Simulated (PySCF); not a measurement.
H₂S, charge -1, doublet, at the geometry of the source list (a state made from the parent by changing its charge; the spin is typed, not shown lowest) (in this run its highest filled SCF level lies above zero, so its values depend strongly on the basis, on diffuse functions most of all); CCSD(T)/6-311G** (PySCF).

The PySCF input:
```python
from pyscf import gto, scf, cc

mol = gto.Mole()
mol.atom = '''
    S    -0.036100    0.612300   -0.000000
    H    -0.937100   -0.362400   -0.000000
    H     0.973200   -0.249900    0.000000
'''
mol.basis = '6-311g**'
mol.charge = -1
mol.spin = 1
mol.verbose = 3
mol.build()

mf = scf.UHF(mol)
mf.kernel()

mycc = cc.CCSD(mf)
mycc.diis_space = 3
mycc.kernel()
et = mycc.ccsd_t()
print('E(CCSD(T)) = %.10f' % (mycc.e_tot + et))
mf.analyze()
```

What the program printed (banner, timings and long lists left out):

```
converged SCF energy = -398.56935128235  <S^2> = 0.75665666  2S+1 = 2.0066456
E(UCCSD) = -398.863162989523  E_corr = -0.2938117071725478
UCCSD(T) correction = -0.00518860028582856
E(CCSD(T)) = -398.8683515898
**** MO energy ****
                             alpha | beta                alpha | beta
MO #1   energy= -91.709236048119   | -91.7087058400372  occ= 1 | 1
MO #2   energy= -8.70837032196127  | -8.70803426267034  occ= 1 | 1
MO #3   energy= -6.39395394472933  | -6.39150304675898  occ= 1 | 1
MO #4   energy= -6.38881933266551  | -6.38923944642055  occ= 1 | 1
MO #5   energy= -6.38879462498588  | -6.38641751429408  occ= 1 | 1
MO #6   energy= -0.729794389696849 | -0.716431018960549 occ= 1 | 1
MO #7   energy= -0.360683745570629 | -0.314860457884073 occ= 1 | 1
MO #8   energy= -0.265668417633463 | -0.224154054399087 occ= 1 | 1
MO #9   energy= -0.131982521801739 | -0.128169219828467 occ= 1 | 1
MO #10  energy= 0.117072893557719  | 0.353280592718336  occ= 1 | 0
MO #11  energy= 0.330040558827945  | 0.391974667425539  occ= 0 | 0
MO #12  energy= 0.456821262840158  | 0.475824651641191  occ= 0 | 0
MO #13  energy= 0.470314077391892  | 0.479958910698429  occ= 0 | 0
MO #14  energy= 0.507299900216424  | 0.510133213326817  occ= 0 | 0
MO #15  energy= 0.669304063014904  | 0.708243594610207  occ= 0 | 0
MO #16  energy= 0.682771299012215  | 0.735176187689523  occ= 0 | 0
MO #17  energy= 1.00679879061794   | 1.01570243053406   occ= 0 | 0
MO #18  energy= 1.13536874188462   | 1.1445344789897    occ= 0 | 0

To work with the spin densities directly, `use mulliken_meta_spin()` only printing them here.

 ** Mulliken spin pop alpha/beta on meta-lowdin orthogonal AOs **
 ** Mulliken Spin Density (per atom)  **
spin density of  0 S =      0.50340
spin density of  1 H =      0.24868
spin density of  2 H =      0.24791
 ** Mulliken pop alpha/beta on meta-lowdin orthogonal AOs **
 ** Mulliken atomic charges   ( Nelec_alpha | Nelec_beta ) **
charge of  0S =     -0.67998  (     8.59169      8.08829 )
charge of  1H =     -0.16032  (     0.70450      0.45582 )
charge of  2H =     -0.15970  (     0.70380      0.45589 )

WARN: System has nonzero charge -1; the dipole moment is origin-dependent.
Location of origin: [0. 0. 0.]

Dipole moment(X, Y, Z, Debye):  0.22753, -3.86833, -0.00000
```
